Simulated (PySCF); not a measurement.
# [CHO2]− (SMILES O=C[O-]) at CCSD(T)/STO-3G

Aim: the vertical singlet–triplet gap of [CHO2]− at CCSD(T)/STO-3G, from 2 runs. 

Program for the calculation: PySCF 2.14.0.

5 further runs of the same task are left out: 5 set aside as unsound or not needed.

### Step 1. The structure to begin with

[CHO2]−: 4 atoms, total charge -1, spin state singlet. SMILES: `O=C[O-]`. The coordinates come from a GFN2-xTB relaxation.

Bond lengths: O1–C2 1.230 Å, C2–O3 1.230 Å, C2–H4 1.190 Å. Angles: O1–C2–O3 131.6°, O1–C2–H4 114.2°, O3–C2–H4 114.2°.

### Step 2. A single-point energy at CCSD(T)/STO-3G

Input file input.py:

```python
# formate(1-)
from pyscf import gto, scf, cc

system = gto.M(
    atom=[
    ('O', (-1.175990, 0.014290, 0.420220)),
    ('C', (-0.016140, -0.039450, 0.015480)),
    ('O', (0.782030, -0.972240, -0.052910)),
    ('H', (0.410090, 0.997400, -0.382790)),
],
    basis='sto-3g',
    charge=-1,
    max_memory=1860,
    verbose=3,
)

calc0 = scf.RHF(system)
calc0.conv_tol = 1e-10
calc0.kernel()
if not calc0.converged:
    calc0 = calc0.newton().run(calc0.mo_coeff, calc0.mo_occ)

mycc = cc.CCSD(calc0, frozen=3)
mycc.kernel()
e_t = mycc.ccsd_t()
e_final = mycc.e_tot + e_t
print('E = %.10f Eh' % e_final)
```

The run is started by

```sh
$ OMP_NUM_THREADS=1 python input.py
```

Standard output:

```text
converged SCF energy = -185.451462857489
E(CCSD) = -185.6122397350209  E_corr = -0.1607768775321047
CCSD(T) correction = -0.0111889995961097
E = -185.6234287346 Eh
```

Wall time 0.79 s (1 thread of Arm Neoverse V1, shared host); peak memory 0.1 GiB.

### Step 3. The triplet

Input file calc.py:

```python
from pyscf import gto, scf, cc

mol = gto.Mole()
mol.atom = '''
O   -1.175990   0.014290   0.420220
C   -0.016140  -0.039450   0.015480
O    0.782030  -0.972240  -0.052910
H    0.410090   0.997400  -0.382790
'''
mol.spin = 2
mol.max_memory = 1860
mol.verbose = 3
mol.basis = 'sto-3g'
mol.charge = -1
mol.build()

myscf = scf.UHF(mol)
myscf.conv_tol = 1e-10
myscf.kernel()
if not myscf.converged:
    myscf = myscf.newton().run(myscf.mo_coeff, myscf.mo_occ)

mycc = cc.CCSD(myscf, frozen=3)
mycc.kernel()
e_t = mycc.ccsd_t()
e_tot = mycc.e_tot + e_t
print('Final energy', e_tot)
```

The run is started by

```sh
$ OMP_NUM_THREADS=1 python calc.py
```

Standard output:

```text
WARN: HOMO 0.183870645778349 >= LUMO -0.268296895550758

converged SCF energy = -185.241032729599  <S^2> = 2.0173052  2S+1 = 3.0115147
E(UCCSD) = -185.3866214300724  E_corr = -0.1455887004733936
UCCSD(T) correction = -0.00685354259218759
Final energy -185.39347497266462
```

Run time: 0.93 s. Hardware: 1 thread of Arm Neoverse V1, shared host; peak memory 0.1 GiB.

### Step 4. Outcome

At CCSD(T)/STO-3G, 3 core orbitals frozen:

```
                                                           quantity          value
                                              singlet: total energy  -185.62343 Eh
                       singlet: HOMO energy (Hartree–Fock orbitals)        2.13 eV
                       singlet: LUMO energy (Hartree–Fock orbitals)       18.99 eV
     singlet: HOMO–LUMO gap (to an unbound level, set by the basis)       16.85 eV
               singlet: correlation energy (3 core orbitals frozen)     -172.0 mEh
                                            singlet: (T) correction     -11.19 mEh
                                             singlet: T1 diagnostic          0.018
                                              triplet: total energy  -185.39347 Eh
triplet: HOMO energy (Hartree–Fock orbitals) (highest over α and β)        6.95 eV
 triplet: LUMO energy (Hartree–Fock orbitals) (lowest over α and β)       13.22 eV
               triplet: correlation energy (3 core orbitals frozen)     -152.4 mEh
                                            triplet: (T) correction      -6.85 mEh
                         triplet: ⟨S²⟩ of the reference determinant          2.017
                                             triplet: T1 diagnostic          0.020
                   vertical energy of the triplet above the singlet       6.257 eV
```

**Reading.** At this shape the triplet lies 6.26 eV (144 kcal/mol) above the singlet. For an anion a state so high probably lies above electron detachment. In a minimal basis such a difference can be off by several eV, whatever the method. The triples (singlet) make up 6.5 % of the correlation energy. The HOMO (singlet) lies at positive energy, 2.13 eV: the electron is unbound at this level or held by a compact basis; values depend on the basis. The triples (triplet) make up 4.5 % of the correlation energy. The HOMO (triplet) lies at positive energy, 6.95 eV: the electron is unbound at this level or held by a compact basis; values depend on the basis.
